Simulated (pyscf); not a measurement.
A first-order saddle from PySCF, ωB97X-D3(BJ)/def2-SVP:

```
Si
H 1 1.4845
H 1 1.4860 2 114.09
H 1 1.4899 2 107.96 3 117.58
Cu 1 2.2815 2 107.84 4 113.29
H 5 1.4922 1 85.18 2 -107.59
S 5 2.1622 6 161.18 4 -7.52
H 7 1.3498 5 94.87 6 94.29
```

Surface: singlet, charge 0. Lowest wavenumbers (cm⁻¹): 203i, 109, 306, 355, 363.

**Question.** Which two sides does it connect, and which bonds change?

**Answer.** `[SH][Cu]` + `[SiH4]` <-> `[CuH]` + `[SiH3][SH]`, a four-centre exchange read from left to right: Cu–S, H–Si broken and Cu–H, S–Si formed. At ωB97M-D3(BJ)/def2-TZVP it lies +0.19 eV from the left side and -0.24 eV from the right (each side as separated species at their lowest minima found). On the reactant side the descent ends in an adduct with a Cu–Si, Cu–H contact, 1.00 eV under the separated species and 0.95 eV under the saddle at ωB97X-D3(BJ)/def2-TZVP. On the product side the descent ends in an adduct with a Cu–S contact, 1.24 eV under the separated species and 0.71 eV under the saddle at ωB97X-D3(BJ)/def2-TZVP. At ωB97M-D3(BJ) the saddle lies under the separated products, which points to a path from their complex (located at ωB97X-D3(BJ) alone), and parting the products costs more than the saddle. What is counted as formed (Cu–H) is already present as a longer contact in the reactant adduct; forming that adduct is a step of its own. What is counted as broken (Cu–S) persists as a longer contact in the product adduct; parting that adduct is a step of its own. At ωB97X-D3(BJ)/def2-TZVP the barrier from the zero used here is -0.05 eV. One saddle was located; it need not be the lowest between these sides.
